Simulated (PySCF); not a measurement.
Substituent effects on chemical shifts

Parent skeleton `[cH:1]1[cH:2][nH:3][cH:4][n:5]1`; one hydrogen on atom 4 is replaced by X. Hydrogens on one atom are averaged.

Relativity neglected, fast rotation and ring inversion assumed for equivalent nuclei, isolated molecule, a single conformation. GFN2-xTB geometry; NMR shieldings at PBE0/pcSseg-1/GIAO; PySCF.

Scale: TMS for ¹³C (186.93 ppm), ¹H (31.72 ppm); ¹⁵N (267.73 ppm) vs NH3 (reference shieldings calculated alike).

Parent (X = H): C1 134.8, C2 118.1, N3 178.0, C4 136.3, N5 302.7, H(C1) 7.37, H(C2) 6.97 ppm. Effects are Δδ = δ(X) − δ(H), positive for deshielding.

Task: Order these by the shift of C4, most shielded first.
A. X = CH3
B. X = CF3
C. X = N=CH2

Result: B (+3.5 ppm), A (+8.5 ppm), C (+17.9 ppm).

Task: Order these by the shift of N3, most shielded first.
A. X = N=CH2
B. X = CF3
C. X = CH3

Result: C (-0.1 ppm), B (+4.6 ppm), A (+7.0 ppm).

Experimental scales use liquid or dissolved standards, which lie at an offset from isolated NH3 (liquid NH3: subtract about 20 ppm). Unscaled 15N shifts of sp2 nitrogen come out 20 to 40 ppm too high even then.

Cost: 4 timed runs behind this (PBE0/pcSseg-1 NMR shielding; inputs of 9 to 12 atoms) took 4.8 to 16 s of wall time each, on one thread of Arm Neoverse V1 (where recorded). Some hosts were shared, so the times are rough.
